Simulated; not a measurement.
System: tin atom, Sn, net charge 0, triplet state.

Wanted: singlet-triplet gap (E(singlet) - E(triplet); the singlet is one closed-shell determinant, which may describe it poorly; each state is the SCF solution reached for its spin; for the singlet the Hartree-Fock reference is unstable and T1 is 0.017), in kcal/mol. Cores are frozen in the correlated levels unless marked. UHF or UKS for open shells. No spin-orbit coupling. Frozen are the shells of the preceding noble gas and the d and f shells that filled before the atom's block. In def2 rows, elements after Kr have scalar-relativistic effective core potentials. Basis-set limits of correlation are two-point, X^-3; Hartree-Fock from the larger set.

```json
[
 {"level": "BHLYP/def2-TZVPD", "program": "unnamed code", "singlet-triplet gap (kcal/mol)": "22.9"},
 {"level": "CAM-B3LYP/def2-TZVPD", "program": "unnamed code", "singlet-triplet gap (kcal/mol)": "22.1"},
 {"level": "B2PLYP/def2-TZVPD", "program": "unnamed code", "singlet-triplet gap (kcal/mol)": "22.5"},
 {"level": "MP2/def2-TZVPPD", "program": "unnamed code", "singlet-triplet gap (kcal/mol)": "26.4"},
 {"level": "RI-MP2/def2-QZVPPD", "program": "unnamed code", "singlet-triplet gap (kcal/mol)": "25.0"}
]
```

Q: Estimate the value at CCSD(T)/CBS(def2-TZVPPD,def2-QZVPPD) as computed with an electronic-structure code.

A: 16.7 kcal/mol
